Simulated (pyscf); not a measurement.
Insertion: `[GeH2]` [singlet] + `[Cl][Cl]` → `[Cl][GeH2][Cl]`

Gas phase, singlet surface, charge 0. Bonds broken: Cl4–Cl5. Bonds formed: Ge1–Cl4, Ge1–Cl5. Optimised with ωB97X-D3(BJ)/def2-SVP in PySCF.

Transition state (Å):

```xyz
5

Ge     0.9503     0.6898    -0.0899
H      1.0676     2.0372    -0.8455
H      0.6670     0.9278     1.4144
Cl    -1.1142     0.2512    -0.6711
Cl    -0.8203    -1.8706    -1.6621
```

One imaginary mode, 254i cm⁻¹; descent along it reached the two sides named, in the forms told below.

```tsv
bond	change	reactant side (Å)	saddle	product side
Cl4–Cl5	breaks	2.028	2.360	3.5
Ge1–Cl4	forms	2.7	2.189	2.143
Ge1–Cl5	forms	3.7	3.5	2.143
```

Electronic energies relative to the separated reactants (kJ/mol):

| level | barrier | reaction energy | reverse barrier |
|---|---|---|---|
| ωB97X-D3(BJ)/def2-TZVP | 4.7 | -508.6 | 513.3 |
| PBE/def2-TZVP | -75.5 | -458.7 | 383.2 |
| r²SCAN/def2-TZVP | -77.2 | -500.8 | 423.6 |
| B3LYP-D3(BJ)/def2-TZVP | -42.6 | -463.3 | 420.7 |
| PBE0-D3(BJ)/def2-TZVP | -41.5 | -491.0 | 449.5 |
| M06-2X/def2-TZVP | -0.1 | -496.4 | 496.3 |
| ωB97M-D3(BJ)/def2-TZVP | 16.1 | -470.4 | 486.4 |
| HF/def2-TZVP | 120.0 | -492.1 | 612.1 |

With ωB97M-D3(BJ)/def2-TZVP energies and thermal terms (ideal gas, 1 atm, RRHO with modes under 100 cm⁻¹ raised to 100, one conformer, R ln 2 for chiral ones without a mode under 150 cm⁻¹), in kJ/mol:

```tsv
T (K)	ΔH‡	ΔG‡	ΔH	ΔG
298	20.8	58.9	-457.6	-414.7
600	21.0	97.4	-456.7	-371.5
900	21.7	135.5	-454.3	-329.4
1200	22.6	173.3	-451.5	-288.2
```

On the reactant side the descent ends in an adduct with a Cl–Ge contact, 37.1 kJ/mol under the separated species and 41.8 kJ/mol under the saddle at ωB97X-D3(BJ)/def2-TZVP. At PBE, r²SCAN, B3LYP-D3(BJ), PBE0-D3(BJ) and, barely, M06-2X the saddle geometry lies under the separated reactants. A negative value does not rule out a barrier seen from the adduct. These are single points on the ωB97X-D3(BJ) saddle; the other levels' own saddles were not sought. What is counted as formed (Cl–Ge) is already present as a longer contact in the reactant adduct; forming that adduct is a step of its own. One saddle was located; it need not be the lowest between these sides. A restricted solution here is unstable towards spin polarisation, so biradical character is likely and single-reference numbers are less safe. The saddle was optimised spin-restricted, so a spin-polarised solution may lie lower there. Elements up to Kr have no core potential and no relativistic terms here.
